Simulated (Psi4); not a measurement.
# DSD-PBEP86/aug-cc-pVDZ (density fitting for correlation) run of P3H3 (SMILES [pH]1[pH][pH]1)

What is the energy change on altering one bond length of P3H3 at DSD-PBEP86/aug-cc-pVDZ (density fitting for correlation)? 

Program for the calculation: Psi4 1.11.

2 further runs of the same task are left out: 1 that didn't finish, 1 set aside as unsound or not needed.

## 1. The molecule

The species is P3H3 (6 atoms), meant as a singlet with charge 0. As SMILES, `[pH]1[pH][pH]1`. The coordinates come from a GFN2-xTB relaxation.

Bond lengths: P1–P2 2.194 Å, P1–P3 2.194 Å, P2–P3 2.194 Å, P1–H4 1.401 Å, P2–H5 1.401 Å, P3–H6 1.401 Å. Angles: P1–P2–P3 60.0°, P2–P1–P3 60.0°, P1–P3–P2 60.0°, P1–P2–H5 97.5°, P3–P2–H5 97.5°, P2–P1–H4 97.5°, P3–P1–H4 97.5°, P1–P3–H6 97.4°, P2–P3–H6 97.5°.

## 2. A single-point energy at DSD-PBEP86/aug-cc-pVDZ (density fitting for correlation)

job.in reads:

```
memory 1.6 GB

molecule molecule1 {
  0 1
  P
  P 1 r2
  P 1 r3 2 a3
  H 1 r4 2 a4 3 d4
  H 2 r5 1 a5 4 d5
  H 3 r6 1 a6 4 d6

  r2 = 2.193903
  r3 = 2.19409
  a3 = 60.00494
  r4 = 1.400846
  a4 = 97.47584
  d4 = 94.32705
  r5 = 1.400923
  a5 = 97.4646
  d5 = -0.02549
  r6 = 1.400548
  a6 = 97.4313
  d6 = -0.00613
  symmetry c1
  no_reorient
  no_com
}

set globals {
  basis aug-cc-pVDZ
  puream true
  e_convergence 1e-09
  d_convergence 1e-08
  scf_type pk
  dft_radial_points 99
  dft_spherical_points 590
  num_frozen_docc 15
}

energy('dsd-pbep86')
```

Run with:

```
$ psi4 -i job.in -o job.out -n 1
```

job.out, shortened:

```text
[...]
  Running in c1 symmetry.
[...]
  Nuclear repulsion =  197.727125082657750
[...]
  Multiplicity = 1
[...]
  Nalpha       = 24
  Nbeta        = 24
[...]
    Number of basis functions: 108
[...]
   @RKS iter   1: -1024.71074258101112   -8.05348e-02   1.75636e-03 DIIS/ADIIS
[...]
   @RKS iter  10: -1024.74266279721314   -1.59162e-12   6.80476e-09 DIIS
[...]
    Orbital Energies [Eh]
    ---------------------
    Doubly Occupied:
       1A    -78.963704     2A    -78.963685     3A    -78.963683
       4A     -7.188175     5A     -7.188009     6A     -7.187999
       7A     -5.171106     8A     -5.170706     9A     -5.170697
      10A     -5.169314    11A     -5.169304    12A     -5.169109
      13A     -5.168230    14A     -5.168068    15A     -5.168059
      16A     -0.912254    17A     -0.696739    18A     -0.696672
      19A     -0.547352    20A     -0.413223    21A     -0.413173
      22A     -0.394921    23A     -0.325641    24A     -0.325582
[...]
  @RKS Final Energy: -1024.74266279721314
   => Energetics <=
    Nuclear Repulsion Energy =            197.7271250826577500
    One-Electron Energy =               -1811.2621847220107156
    Two-Electron Energy =                 608.8978792853849882
    DFT Exchange-Correlation Energy =     -20.1054824432451085
    Empirical Dispersion Energy =           0.0000000000000000
    VV10 Nonlocal Energy =                  0.0000000000000000
    Total Energy =                      -1024.7426627972131428
[...]
 Multipole Moments:
 ------------------------------------------------------------------------------------
     Multipole            Electronic (a.u.)      Nuclear  (a.u.)        Total (a.u.)
 ------------------------------------------------------------------------------------
 L = 1.  Multiply by 2.5417464519 to convert [e a0] to [Debye]
 Dipole X            :         -3.1535778            3.8927305            0.7391526
 Dipole Y            :          0.0007504           -0.0006472            0.0001032
 Dipole Z            :          0.0008846           -0.0008427            0.0000419
 Magnitude           :                                                    0.7391526
[...]
```

Wall time 28 s (1 thread of Intel Xeon 6975P-C (Granite Rapids), shared host); peak memory 0.67 GiB.

## 3. The distorted shape, same level

run.py reads:

```python
import psi4

psi4.set_memory('1600 MB')
psi4.set_num_threads(1)
psi4.core.set_output_file('run.log', False)

geom = psi4.geometry("""
0 1
P     -0.432850    -2.526496     0.040455
P      1.715250    -2.128816     0.242265
P      0.385270    -1.872846     1.968525
H     -1.258410     0.252050    -1.006560
H      1.696730    -0.799916    -0.200755
H      0.145560    -0.501916     1.811605
units angstrom
symmetry c1
""")

psi4.set_options({
    'basis': 'aug-cc-pVDZ',
    'puream': True,
    'e_convergence': 1e-09,
    'd_convergence': 1e-08,
    'scf_type': 'pk',
    'dft_radial_points': 99,
    'dft_spherical_points': 590,
    'num_frozen_docc': 15,
})

E = psi4.energy("dsd-pbep86")
print(f'dsd-pbep86 energy: {E:.10f} Eh')
```

Run with:

```
$ python run.py
```

run.log, shortened:

```text
[...]
  Running in c1 symmetry.
[...]
  Nuclear repulsion =  192.741534891143061
[...]
  Multiplicity = 1
[...]
  Nalpha       = 24
  Nbeta        = 24
[...]
    Number of basis functions: 108
[...]
   @RKS iter   1: -1024.45159965945800   -1.54618e-01   2.57798e-03 DIIS/ADIIS
[...]
   @RKS iter  13: -1024.57090699192804   -3.41061e-11   9.36814e-09 DIIS
[...]
    Orbital Energies [Eh]
    ---------------------
    Doubly Occupied:
       1A    -79.027461     2A    -78.983714     3A    -78.983689
       4A     -7.244585     5A     -7.208044     6A     -7.207930
       7A     -5.226554     8A     -5.224508     9A     -5.224001
      10A     -5.190863    11A     -5.190582    12A     -5.189335
      13A     -5.189196    14A     -5.188153    15A     -5.188050
      16A     -0.926642    17A     -0.714302    18A     -0.678180
      19A     -0.525276    20A     -0.433561    21A     -0.414145
      22A     -0.362376    23A     -0.343448    24A     -0.280358
[...]
  @RKS Final Energy: -1024.57090699192804
   => Energetics <=
    Nuclear Repulsion Energy =            192.7415348911430613
    One-Electron Energy =               -1800.1087579976278903
    Two-Electron Energy =                 602.8437770965915661
    DFT Exchange-Correlation Energy =     -20.0474609820349627
    Empirical Dispersion Energy =           0.0000000000000000
    VV10 Nonlocal Energy =                  0.0000000000000000
    Total Energy =                      -1024.5709069919280410
[...]
 Multipole Moments:
 ------------------------------------------------------------------------------------
     Multipole            Electronic (a.u.)      Nuclear  (a.u.)        Total (a.u.)
 ------------------------------------------------------------------------------------
 L = 1.  Multiply by 2.5417464519 to convert [e a0] to [Debye]
 Dipole X            :          1.5772051           -1.0154259            0.5617792
 Dipole Y            :         -5.3622544            5.1328068           -0.2294476
 Dipole Z            :          2.0095974           -1.5430671            0.4665303
 Magnitude           :                                                    0.7654362
[...]
```

On the terminal:

```text
dsd-pbep86 energy: -1024.8010413894 Eh
```

Wall time 29 s (1 thread of Intel Xeon 6975P-C (Granite Rapids), shared host); peak memory 0.66 GiB.

## 4. Results

Level: DSD-PBEP86/aug-cc-pVDZ (density fitting for correlation), 15 core orbitals frozen.

```
                                                         quantity           value
                                        first shape: total energy  -1024.94676 Eh
                   first shape: HOMO energy (SCF part's orbitals)        -8.86 eV
                   first shape: LUMO energy (SCF part's orbitals)         0.33 eV
                 first shape: HOMO–LUMO gap (SCF part's orbitals)         9.19 eV
                                    distorted shape: total energy  -1024.80104 Eh
               distorted shape: HOMO energy (SCF part's orbitals)        -7.63 eV
               distorted shape: LUMO energy (SCF part's orbitals)        -2.92 eV
             distorted shape: HOMO–LUMO gap (SCF part's orbitals)         4.70 eV
energy change with the P1–H4 bond stretched from 1.401 to 3.082 Å        3.965 eV
```

**Reading.** With the P1–H4 bond stretched from 1.401 to 3.082 Å the energy rises by 3.97 eV (91 kcal/mol). The first shape isn't relaxed at this level, so the change isn't measured from a minimum. A restricted reference can't describe the breaking bond well at this length.
